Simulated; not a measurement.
We consider antifluorite Na₂Se, described by r²SCAN+rVV10 (plane waves, PAW).

Settings: plane-wave cutoff 560 eV, 8×8×8 k mesh, Fermi–Dirac smearing 0.01 eV, scalar-relativistic PAW data made under PBE.

Properties against volume:

```tsv
V (Å³/atom)	P (GPa)	direct gap at Γ (eV)
24.095	1.93	2.830
24.608	1.21	2.762
25.120	0.58	2.697
25.633	0.00	2.635
26.146	-0.52	2.576
26.658	-0.98	2.519
27.171	-1.40	2.464
```

A straight line through the gaps at Γ against ln V gives a volume deformation potential dE_g(Γ)/d ln V of -3.0 eV: the gap at Γ widens under compression.

Spin–orbit coupling is not included.
